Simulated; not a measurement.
Input for the program: R-PBE0/def2-TZVPPD on NH3 (SMILES N) with ghost functions, monomers drawn apart or pushed together. Files ending in .json are basis or fitting sets from the Basis Set Exchange.

Input:
```yaml
crystal:
  periodic: [false, false, false]
  atoms:
    - {symbol: N, position_ang: [-0.25955426, 0.13668484, 3.53040251]}
    - {symbol: H, position_ang: [-1.14481084, 0.44034538, 3.91954883]}
    - {symbol: H, position_ang: [-0.04320701, -0.77060424, 3.92764723]}
    - {symbol: H, position_ang: [0.45279175, 0.78633435, 3.84439385]}
basis:
  gaussian:
    orbitals: def2-TZVPPD.json
    ghost_atoms:
      - {symbol: O, position_ang: [0.27258377, -0.06742873, -0.14027759]}
      - {symbol: H, position_ang: [0.04932037, -0.00882838, 0.80924720]}
      - {symbol: H, position_ang: [-0.56640305, -0.01017166, -0.60626815]}
hamiltonian:
  xc: {name: PBE0}
scf: {lower_state_search: off}
```

Program output:

```
WARN dft: RAYON_NUM_THREADS=2 ignored (pool sized by the plan → 2); use --threads N
Functional definition: PBE0
these checks for a lower state are left out or cut short: stability, starts, cluster_reference, orbital_swaps, neighbouring_geometries, increment
integrals: 0.04 GiB planned
642 factors; their error is unknown
mean field: 0.44 GiB planned
mean field evaluation 1: about -1532.5424 eV, gradient 5.4e1 eV
mean field evaluation 2: about -1526.1633 eV, gradient 7.3e1 eV
mean field evaluation 4: about -1537.9132 eV, gradient 3.5e-1 eV
mean field evaluation 8: about -1537.9151 eV, gradient 8.4e-4 eV
mean field -1537.91510473 eV, -56.5173376626 hartree, gradient 3.7e-6 eV, S^2 0.000000; 0 other end points of the search recorded, 0 dependent functions left out
reference -1537.91513312 eV, -56.5173387060 hartree; 5, 5 occupied and 157, 157 virtual orbitals, 642 factors
Total energy: -1537.91513312 eV, -56.5173387060 hartree
Checks for a lower state left out: stability, starts, cluster_reference, orbital_swaps, neighbouring_geometries, increment
```

Self-consistency was reached.

Cost: about 1.7 core-seconds (a rough figure).
